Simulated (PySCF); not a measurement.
Match the calculated data to a structure.

All candidates are C4H7NO.

| technique | computed result |
| --- | --- |
| NMR, other nuclei | isotropic shieldings of nuclei other than C and H, by class: 151 (1 N), -40 (1 O) ppm [GIAO PBE0/pcSseg-1] |
| Triplet | lowest triplet excitation (Tamm–Dancoff): 5.45 eV [TDA CAM-B3LYP/def2-SVPD] |
| UV, first state | lowest singlet excitation: 5.88 eV (211 nm, f = 0.000) [TDDFT CAM-B3LYP/def2-SVPD] |
| UV, strongest line | among the 8 lowest singlet transitions: S7 at 8.28 eV (150 nm, f = 0.371) [TDDFT CAM-B3LYP/def2-SVPD] |
| 1H NMR | chemical shifts (computed TMS as zero) by class: 5.07 (1 H), 4.54 (1 H), 0.98 (2 H), 0.88 (1 H), 0.65 (2 H) ppm [GIAO PBE0/pcSseg-1] |
| Dipole | 3.79 D [CAM-B3LYP/def2-SVPD] |
| Couplings | largest of the computed one-bond spin–spin couplings (means over like bonds): 13C–1H +173.5 (×2), 13C–1H +167.5 (×2), 13C–1H +164.9, 15N–1H -95.7, 15N–1H -94.7, 13C–13C +68.0, 17O–13C +26.9, 15N–13C -17.8 Hz [B3LYP/pcJ-1, spin–dipole term left out for some pairs] |
| 13C NMR | chemical shifts (computed TMS as zero) by class: 174.9 (1 C), 15.5 (1 C), 9.8 (2 C) ppm [GIAO PBE0/pcSseg-1] |
| Rotational structure | rotational constants A, B, C: 7.510, 2.728, 2.369 GHz [GFN2-xTB] |

Electronic properties: PySCF, gas phase, density fitting. Levels stand in brackets. The structure is a single GFN2-xTB conformer in the gas phase; no vibrational or solvent corrections. NMR values are class means; diastereotopic atoms form classes of their own.

Problem. Which candidate is it?
A. `O=C1CCCN1`
B. `[H]/N=C(/C)C(C)=O`
C. `NC(=O)C1CC1`
D. `C=C/N=C\CO`

Solution. C. It is `NC(=O)C1CC1`. Numbering: `[NH2:1][C:2](=[O:3])[CH:4]1[CH2:5][CH2:6]1`. Its formula, C4H7NO, gives 2 degrees of unsaturation: 1 ring and 1 π bond in the structure found. 4 carbons fall into 3 classes; from least to most shielded: amide carbonyl carbon [C2] (174.9 ppm), sp3 carbon next to a carbonyl [C4] (15.5 ppm), three-membered-ring carbon [C5/C6] (9.8 ppm, 2 C). Hydrogen classes from least to most shielded: 1 H on an amide nitrogen, N1 (5.07 ppm), 1 H on an amide nitrogen, N1 (4.54 ppm), 2 H on 2 three-membered-ring carbons, C5/C6 (0.98 ppm), 1 H on an sp3 carbon next to a carbonyl, C4 (0.88 ppm), 2 H on 2 three-membered-ring carbons, C5/C6 (0.65 ppm). The other shieldings belong to: 151 ppm, amide nitrogen [N1]; -40 ppm, amide oxygen [O3]. The couplings run between: +173.5 Hz, three-membered-ring carbon [C5] and its hydrogen (with 1 like pair); +167.5 Hz, three-membered-ring carbon [C5] and its hydrogen (with 1 like pair); +164.9 Hz, sp3 carbon next to a carbonyl [C4] and its hydrogen; -95.7 Hz, amide nitrogen [N1] and its hydrogen; -94.7 Hz, amide nitrogen [N1] and its hydrogen; +68.0 Hz, amide carbonyl carbon [C2] and sp3 carbon next to a carbonyl [C4]; +26.9 Hz, amide oxygen [O3] and amide carbonyl carbon [C2]; -17.8 Hz, amide nitrogen [N1] and amide carbonyl carbon [C2]. By its constants the optimised geometry is an asymmetric top.

The others, at the same levels:
- `[H]/N=C(/C)C(C)=O` fails: it has 4 carbon classes against 3; its computed 13C shifts are 194.9 (1 C), 170.6 (1 C), 29.5 (1 C), 25.4 (1 C) ppm, 1H shifts are 12.55 (1 H), 2.41 (3 H), 2.35 (3 H) ppm and rotational constant A is 5.114 GHz (against 7.510 GHz).
- `C=C/N=C\CO` fails: it has 4 carbon classes against 3; its computed 13C shifts are 171.3 (1 C), 150.3 (1 C), 92.5 (1 C), 64.3 (1 C) ppm, 1H shifts are 7.77 (1 H), 7.32 (1 H), 4.70 (2 H), 4.15 (1 H), 4.09 (1 H), 0.52 (1 H) ppm and rotational constant A is 9.174 GHz (against 7.510 GHz).
- `O=C1CCCN1` fails: it has 4 carbon classes against 3; its computed 13C shifts are 175.8 (1 C), 44.3 (1 C), 31.4 (1 C), 24.6 (1 C) ppm, 1H shifts are 4.09 (1 H), 3.45 (2 H), 2.08 (2 H), 2.03 (2 H) ppm and smallest rotational constant is 2.501 GHz (against 2.369 GHz).

Each candidate is one conformer, not necessarily the lowest. Dipoles, sizes and rotational constants follow the conformer. The torsions of the flexible species, by atom-mapped SMILES:
- `[NH2:1][C:2](=[O:3])[CH:4]1[CH2:5][CH2:6]1`: N1–C2–C4–C5 145°, H–N1–C2–O3 0°, H–N1–C2–O3 179°
- `[H]/[N:3]=[C:2](/[CH3:1])[C:4]([CH3:5])=[O:6]`: C1–C2–C4–C5 0°
- `[CH2:1]=[CH:2]/[N:3]=[CH:4]\[CH2:5][OH:6]`: C1–C2–N3–C4 -74°, N3–C4–C5–O6 180°, H–O6–C5–C4 -60°

The conformers of `O=C1CCCN1` aren't listed.

Wall time of the runs with 13 atoms in the input: PBE0/pcSseg-1 NMR shielding (4 runs), 12 to 28 s each; TDDFT PBE0/def2-SVPD (2 runs), 18 to 21 s each; TDDFT CAM-B3LYP/def2-SVPD, 27 s; B3LYP/pcJ-1 indirect spin-spin coupling, 32 s. They ran on one thread of Intel Xeon Platinum 8488C (where recorded). This isn't a like-for-like benchmark. Some hosts were shared with other jobs, which can slow a run.
